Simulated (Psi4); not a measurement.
# NO2F (nitryl fluoride): B3LYP/cc-pVTZ

What is the vertical ionisation energy of NO2F (nitryl fluoride) at B3LYP/cc-pVTZ? 

The calculation is run with Psi4 1.11.

## 1. The molecule

NO2F has 4 atoms, charge 0, and is taken as a singlet. SMILES: `O=[N+]([O-])F`. The coordinates come from a PBE0-D4/def2-TZVP relaxation.

Bond lengths: O1–N2 1.170 Å, N2–O3 1.170 Å, N2–F4 1.442 Å. Angles: O1–N2–O3 135.6°, O1–N2–F4 112.2°, O3–N2–F4 112.2°.

## 2. The energy at B3LYP/cc-pVTZ

job.inp reads:

```
memory 1600 MB

molecule {
  0 1
  O      0.188290     0.469930     1.120250
  N      0.079720    -0.071800     0.089140
  O      0.476580    -1.068680    -0.376880
  F     -0.744590     0.670550    -0.832510
  symmetry c1
  no_reorient
  no_com
}

set puream true
set e_convergence 1e-09
set d_convergence 1e-08
set scf_type pk
set dft_radial_points 99
set dft_spherical_points 590

E, wfn = energy('b3lyp/cc-pVTZ', return_wfn=True)
print_variables()
```

Run with:

```console
$ psi4 job.inp job.out -n 1
```

job.out:

```text
[...]
  Running in c1 symmetry.
[...]
  Nuclear repulsion =  124.476506262533732
[...]
  Multiplicity = 1
[...]
  Nalpha       = 16
  Nbeta        = 16
[...]
    Number of basis functions: 120
[...]
   @RKS iter   1:  -304.83844584575900    5.79893e-02   6.31037e-03 ADIIS/DIIS
[...]
   @RKS iter  12:  -305.00865407373527   -9.66338e-13   9.37723e-10 DIIS
[...]
    Orbital Energies [Eh]
    ---------------------
    Doubly Occupied:
       1A    -24.733133     2A    -19.245384     3A    -19.245373
       4A    -14.670445     5A     -1.367614     6A     -1.211588
       7A     -1.183273     8A     -0.719916     9A     -0.637802
      10A     -0.633886    11A     -0.596727    12A     -0.467880
      13A     -0.449516    14A     -0.412659    15A     -0.396697
      16A     -0.368964
[...]
  @RKS Final Energy:  -305.00865407373527
   => Energetics <=
    Nuclear Repulsion Energy =            124.4765062625337322
    One-Electron Energy =                -666.3003826350045529
    Two-Electron Energy =                 264.6660867588363999
    DFT Exchange-Correlation Energy =     -27.8508644601007909
    Empirical Dispersion Energy =           0.0000000000000000
    VV10 Nonlocal Energy =                  0.0000000000000000
    Total Energy =                       -305.0086540737352720
[...]
 Multipole Moments:
 ------------------------------------------------------------------------------------
     Multipole            Electronic (a.u.)      Nuclear  (a.u.)        Total (a.u.)
 ------------------------------------------------------------------------------------
 L = 1.  Multiply by 2.5417464519 to convert [e a0] to [Debye]
 Dipole X            :          1.6230011           -1.5577201            0.0652809
 Dipole Y            :         -1.4616369            1.4028382           -0.0587988
 Dipole Z            :          1.8146595           -1.7416661            0.0729934
 Magnitude           :                                                    0.1142232
[...]
```

Wall time 18 s (1 thread of AMD EPYC 7R43 (Zen 3), shared host); peak memory 0.74 GiB.

## 3. The doublet cation

run.py reads:

```python
import psi4

psi4.set_memory(1600000000)
psi4.set_num_threads(1)
psi4.core.set_output_file('output.dat', False)

molecule = psi4.geometry("""
1 2
O      0.188290     0.469930     1.120250
N      0.079720    -0.071800     0.089140
O      0.476580    -1.068680    -0.376880
F     -0.744590     0.670550    -0.832510
symmetry c1
no_reorient
no_com
""")

psi4.set_options({
    'reference': 'uks',
    'puream': True,
    'e_convergence': 1e-09,
    'd_convergence': 1e-08,
    'scf_type': 'pk',
    'dft_radial_points': 99,
    'dft_spherical_points': 590,
    'maxiter': 100,
})

energy_value, wavefunction = psi4.energy("b3lyp/cc-pVTZ", molecule=molecule, return_wfn=True)
psi4.oeprop(wavefunction, "MULLIKEN_CHARGES", "DIPOLE", "QUADRUPOLE", title="B3LYP")
print(f'b3lyp/cc-pVTZ energy: {energy_value:.10f} Eh')
for k, v in sorted(psi4.core.scalar_variables().items()):
    print(f'{k:45s} {v:18.10f}')
```

Run with:

```console
$ python run.py
```

output.dat:

```text
[...]
  Running in c1 symmetry.
[...]
  Nuclear repulsion =  124.476506262533732
[...]
  Multiplicity = 2
[...]
  Nalpha       = 16
  Nbeta        = 15
[...]
    Number of basis functions: 120
[...]
   @UKS iter   1:  -304.40068870535316    4.95746e-01   4.81942e-03 DIIS/ADIIS
[...]
   @UKS iter  16:  -304.51714443650428   -2.33058e-12   3.90673e-09 DIIS
[...]
   @S^2 Observed:                7.653496222E-01
[...]
    Orbital Energies [Eh]
    ---------------------
    Alpha Occupied:
       1A    -25.082148     2A    -19.655308     3A    -19.655298
       4A    -15.016980     5A     -1.728789     6A     -1.562547
       7A     -1.548200     8A     -1.060224     9A     -0.994487
      10A     -0.977389    11A     -0.953103    12A     -0.818011
      13A     -0.777497    14A     -0.768608    15A     -0.757783
      16A     -0.755076
    Alpha Virtual:
      17A     -0.445818    18A     -0.366102    19A     -0.143709
      20A      0.032425    21A      0.064263    22A      0.109537
      23A      0.126266    24A      0.138451    25A      0.247578
[...]
  @UKS Final Energy:  -304.51714443650428
   => Energetics <=
    Nuclear Repulsion Energy =            124.4765062625337322
    One-Electron Energy =                -655.0839350099572584
    Two-Electron Energy =                 253.5577974739204876
    DFT Exchange-Correlation Energy =     -27.4675131630012359
    Empirical Dispersion Energy =           0.0000000000000000
    VV10 Nonlocal Energy =                  0.0000000000000000
    Total Energy =                       -304.5171444365043385
[...]
 Multipole Moments:
 ------------------------------------------------------------------------------------
     Multipole            Electronic (a.u.)      Nuclear  (a.u.)        Total (a.u.)
 ------------------------------------------------------------------------------------
 L = 1.  Multiply by 2.5417464519 to convert [e a0] to [Debye]
 Dipole X            :          1.7676528           -1.5577201            0.2099326
 Dipole Y            :         -1.5918984            1.4028382           -0.1890602
 Dipole Z            :          1.9763964           -1.7416661            0.2347303
 Magnitude           :                                                    0.3673061
 L = 2.  Multiply by 1.3450342976 to convert [e a0^2] to [Debye ang]
 Quadrupole XX       :        -38.1532584           25.4790773          -12.6741810
 Quadrupole XY       :         27.7888045          -28.2123330           -0.4235284
[...]
  Mulliken Charges: (a.u.)
   Center  Symbol    Alpha    Beta     Spin     Total
       1     O     4.15888  3.66051  0.49837  0.18062
       2     N     3.14698  3.25113 -0.10414  0.60189
       3     O     4.15887  3.66051  0.49836  0.18062
       4     F     4.53527  4.42786  0.10742  0.03687
   Total alpha = 16.00000, Total beta = 15.00000, Total charge =  1.00000
```

On the terminal:

```text
b3lyp/cc-pVTZ energy: -304.5171444365 Eh
CURRENT ENERGY                                   -304.5171444365
CURRENT REFERENCE ENERGY                         -304.5171444365
DD SOLVATION ENERGY                                 0.0000000000
DFT FUNCTIONAL TOTAL ENERGY                      -304.5171444365
DFT TOTAL ENERGY                                 -304.5171444365
DFT VV10 ENERGY                                     0.0000000000
DFT XC ENERGY                                     -27.4675131630
GRID ELECTRONS ALPHA                               16.0000000427
GRID ELECTRONS BETA                                15.0000000310
GRID ELECTRONS TOTAL                               31.0000000738
NUCLEAR REPULSION ENERGY                          124.4765062625
ONE-ELECTRON ENERGY                              -655.0839350100
PCM POLARIZATION ENERGY                             0.0000000000
PE ENERGY                                           0.0000000000
SCF ITERATION ENERGY                             -304.5171444365
SCF ITERATIONS                                     16.0000000000
SCF TOTAL ENERGY                                 -304.5171444365
TWO-ELECTRON ENERGY                               253.5577974739
XC GRID RADIAL POINTS                              99.0000000000
XC GRID SPHERICAL POINTS                          590.0000000000
XC GRID TOTAL POINTS                           221566.0000000000
```

Run time: 32 s. Hardware: 1 thread of AMD EPYC 7R43 (Zen 3), shared host; peak memory 0.74 GiB.

## 4. Summary of results

Level: B3LYP/cc-pVTZ.

```
                                          quantity          value
                        singlet NO2F: total energy  -305.00865 Eh
                       singlet NO2F: dipole moment         0.29 D
                         singlet NO2F: HOMO energy      -10.04 eV
                         singlet NO2F: LUMO energy       -2.77 eV
                       singlet NO2F: HOMO–LUMO gap        7.27 eV
                      doublet cation: total energy  -304.51714 Eh
doublet cation: HOMO energy (highest over α and β)      -19.63 eV
 doublet cation: LUMO energy (lowest over α and β)      -16.72 eV
                              doublet cation: ⟨S²⟩          0.765
vertical ionisation energy (to the doublet cation)      13.375 eV
```

Removing an electron at fixed nuclei costs 13.37 eV (1290 kJ/mol). −ε(HOMO) before ionisation, 10.04 eV, is 3.33 eV below this ionisation energy.
